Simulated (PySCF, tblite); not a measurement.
# C4H4O2: Lewis adducts, part 3 of 3

tblite 0.8.0 and PySCF 2.14.0. Atoms count from 0. Earlier steps stand in the parts before.

## Step 20: Single point (HO−): wB97X-D3(BJ)/ma-def2-TZVP

Geometry: PBE0-D3(BJ)/ma-def2-SVP.

What the job is given:

```
{"job": {"kind": "sp", "xc": "wB97X", "basis": "ma-def2-TZVP", "d3": "d3bj", "grid": 2}, "charge": -1, "multiplicity": 1}
O     -0.080164    -0.301277     0.352455
H      0.085667     0.303806    -0.380751
```

What it wrote:

```text
coarse grid: 1712 points
cycle   1  E = -75.6275550908  dE = -7.854e-02  |g| = 9.834e-01  |ddm| = 7.717e-01
cycle   2  E = -75.1844082400  dE =  4.431e-01  |g| = 1.777e+00  |ddm| = 1.654e+00
cycle   3  E = -75.8388171296  dE = -6.544e-01  |g| = 5.755e-02  |ddm| = 1.102e+00
cycle   4  E = -75.8397654251  dE = -9.483e-04  |g| = 1.972e-02  |ddm| = 5.879e-02
cycle   5  E = -75.8398143543  dE = -4.893e-05  |g| = 6.937e-03  |ddm| = 1.164e-02
cycle   6  E = -75.8398221855  dE = -7.831e-06  |g| = 9.823e-04  |ddm| = 4.858e-03
final grid: 16584 points
cycle   7  E = -75.8421013142  dE = -6.279e-06  |g| = 4.607e-03  |ddm| = 5.796e-03
cycle   8  E = -75.8420977811  dE =  3.533e-06  |g| = 6.445e-03  |ddm| = 5.022e-03
cycle   9  E = -75.8421047482  dE = -6.967e-06  |g| = 1.192e-04  |ddm| = 2.889e-03
cycle  10  E = -75.8421047527  dE = -4.551e-09  |g| = 2.337e-05  |ddm| = 1.356e-04
converged SCF energy = -75.8421047527
```

It took 0.14 s on 1 thread of Arm Neoverse V2, shared host.

## Step 21: Single point (C₄H₅O₃−): wB97X-D3(BJ)/ma-def2-TZVP in dichloromethane

Geometry: PBE0-D3(BJ)/ma-def2-SVP.

What the job is given:

```
{"job": {"kind": "sp", "xc": "wB97X", "basis": "ma-def2-TZVP", "d3": "d3bj", "grid": 2, "solvent": "dichloromethane"}, "charge": -1, "multiplicity": 1}
C     -2.275425    -0.336693     0.061605
C     -0.849349    -0.063969     0.169842
C      0.342229     0.164920     0.252611
C      1.812865     0.523339     0.269603
O      2.162419     1.422425    -0.587967
O      2.512759    -0.731982     0.070550
H     -2.532561    -1.336671     0.452729
H     -2.619846    -0.300293    -0.986794
H     -2.877040     0.397019     0.625947
H      3.138833    -0.454204    -0.609716
O      2.094728     0.928543     1.636841
H      2.514425     1.780125     1.463644
```

What it wrote:

```text
final grid: 105320 points
cycle   1  E = -381.4340923009  dE = -3.491e-03  |g| = 6.108e-02  |ddm| = 2.314e+00
cycle   2  E = -381.4341511979  dE = -5.890e-05  |g| = 6.331e-02  |ddm| = 6.677e-01
cycle   3  E = -381.4350682434  dE = -9.170e-04  |g| = 9.687e-03  |ddm| = 1.623e-01
cycle   4  E = -381.4351005503  dE = -3.231e-05  |g| = 3.483e-03  |ddm| = 8.799e-02
cycle   5  E = -381.4351049080  dE = -4.358e-06  |g| = 1.121e-03  |ddm| = 3.612e-02
cycle   6  E = -381.4351051783  dE = -2.703e-07  |g| = 2.417e-04  |ddm| = 3.854e-03
cycle   7  E = -381.4351052040  dE = -2.574e-08  |g| = 9.879e-05  |ddm| = 4.327e-03
cycle   8  E = -381.4351052069  dE = -2.840e-09  |g| = 4.626e-05  |ddm| = 1.244e-03
converged SCF energy = -381.4351052069
```

Run time: 13 s. Hardware: 1 thread of Arm Neoverse V2, shared host; peak memory 1.4 GiB.

## Step 22: Single point (HO−): wB97X-D3(BJ)/ma-def2-TZVP in dichloromethane

Geometry: PBE0-D3(BJ)/ma-def2-SVP.

What the job is given:

```
{"job": {"kind": "sp", "xc": "wB97X", "basis": "ma-def2-TZVP", "d3": "d3bj", "grid": 2, "solvent": "dichloromethane"}, "charge": -1, "multiplicity": 1}
O     -0.080164    -0.301277     0.352455
H      0.085667     0.303806    -0.380751
```

What it wrote:

```text
final grid: 16584 points
cycle   1  E = -75.9625505660  dE = -2.292e-03  |g| = 5.869e-02  |ddm| = 1.720e-01
cycle   2  E = -75.9623673403  dE =  1.832e-04  |g| = 7.194e-02  |ddm| = 6.154e-02
cycle   3  E = -75.9632462269  dE = -8.789e-04  |g| = 5.508e-03  |ddm| = 3.295e-02
cycle   4  E = -75.9632603577  dE = -1.413e-05  |g| = 5.743e-04  |ddm| = 1.315e-02
cycle   5  E = -75.9632606109  dE = -2.532e-07  |g| = 1.649e-04  |ddm| = 1.249e-03
cycle   6  E = -75.9632606412  dE = -3.029e-08  |g| = 2.525e-05  |ddm| = 5.593e-04
cycle   7  E = -75.9632606418  dE = -6.049e-10  |g| = 4.258e-06  |ddm| = 8.765e-05
converged SCF energy = -75.9632606418
```

Run time: 0.15 s. Hardware: 1 thread of Arm Neoverse V2, shared host.

## Step 23: Lewis adducts: wB97X-D3(BJ)/ma-def2-TZVP

This step combines the energies above: geometries from PBE0-D3(BJ)/ma-def2-SVP, zero-point and thermal terms from PBE0-D3(BJ)/ma-def2-SVP.

What the job is given:

```
{"job": {"kind": "la", "atoms": [3], "partners": ["H-", "OH-"], "geom": {"xc": "PBE0", "basis": "ma-def2-SVP", "d3": "d3bj", "grid": 1}, "hess": 1, "level": {"xc": "wB97X", "basis": "ma-def2-TZVP", "d3": "d3bj", "solvents": ["dichloromethane"]}}, "charge": 0, "multiplicity": 1}
C     -2.180268    -0.151177     0.323747
C     -0.758663     0.001705     0.086716
C      0.430303     0.133825    -0.113794
C      1.831724     0.359922    -0.374968
O      2.286219     1.375216    -0.839547
O      2.588585    -0.694359    -0.040372
H     -2.404452    -1.115979     0.802435
H     -2.736495    -0.098386    -0.624676
H     -2.551939     0.654204     0.975548
H      3.506469    -0.457589    -0.243414
```

Output (the driver's rows laid out field by field):

```text
Lewis adducts, wB97X-D3(BJ)/ma-def2-TZVP // PBE0-D3(BJ)/ma-def2-SVP

row 1
  formula                 C4H5O2
  charge                  -1
  multiplicity            1
  smiles                  CC#C[C@@H]([O-])O
  kept                    yes
  pieces                  1
  point_group             C1
  partner                 H-
  start_atom              3
  bound_to                3 C 1.133
  nearest                 3 C 1.133
  parent_bonds_kept       yes
  electronic              170.27
  enthalpy                154.29
  free_energy             124.87
  solution                dichloromethane 83.36
  partner_charge          0.043

row 2
  formula                 C4H5O3
  charge                  -1
  multiplicity            1
  smiles                  CC#CC([O-])(O)O
  kept                    yes
  pieces                  1
  point_group             C1
  partner                 OH-
  start_atom              3
  bound_to                3 C 1.454
  nearest                 3 C 1.454
  parent_bonds_kept       yes
  electronic              145.81
  enthalpy                140.15
  free_energy             98.95
  solution                dichloromethane 41.38
  partner_charge          -0.311
```

Wall time 14 min (1 thread of Arm Neoverse V2, shared host).

Some single points behind these values are not shown above.

Energy given off on binding (kJ/mol, gas phase, 298 K for the thermal columns):

```
partner  nearest atom  electronic  enthalpy  free energy
     H-    C3, 1.13 Å       170.3     154.3        124.9
    OH-    C3, 1.45 Å       145.8     140.2         99.0
```

Enthalpies in a continuum (kJ/mol, same sign): dichloromethane: H- 83.4, OH- 41.4.

## Step 24: What came out

This closing draws on all 3 parts.

| quantity | value |
| --- | --- |
| strongest single infrared mode (GFN2-xTB) | 1762 cm⁻¹, 522 km/mol |
| zero-point energy (GFN2-xTB) | 43.3 kcal/mol |
| rotational constants (main isotopes) | 11.40, 1.75, 1.53 GHz |
| binding enthalpy (−ΔH), H- (wB97X-D3(BJ)/ma-def2-TZVP) | 154.3 kJ/mol |
| binding enthalpy (−ΔH), OH- (wB97X-D3(BJ)/ma-def2-TZVP) | 140.2 kJ/mol |

All 24 modes are real, so the xTB geometry is a minimum. The strongest single mode, at 1762 cm⁻¹, moves mainly C3 and O4. Unscaled tight-binding wavenumbers are off by several per cent, some by more. Its intensities can rank the bands wrongly. Over 3 steps the energy fell by 0.025 eV; of the close pairs, C0–H7 changed most, 1.090 to 1.101 Å (PBE0/ma-def2-SVP). At wB97X-D3(BJ)/ma-def2-TZVP the binding enthalpy (−ΔH) runs from 140.2 kJ/mol (OH-) to 154.3 kJ/mol (H-).
